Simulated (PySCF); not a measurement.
Calculation: PBE-D3(BJ)/def2-TZVP // B3LYP-D3(BJ)/def2-TZVP in PySCF. Isolated molecules, 0 K electronic values unless said otherwise. One relaxed conformer stands for a flexible species; it need not be the lowest. 

Reference species (SMILES): `CC` (neutral, multiplicity 1).

- HOMO = -8.14 eV
- S1 oscillator strength = 0.000

Changed species: `CCC(=O)O` (C–C–C–O torsion 0°, O–C–O–H torsion 0°) (X = carboxy; the reference has X = H).

Question: Give the shifts of the HOMO and S1 oscillator strength.

Answer: the HOMO goes up by 1.71 eV, to -6.43 eV; the S1 oscillator strength stays essentially unchanged.
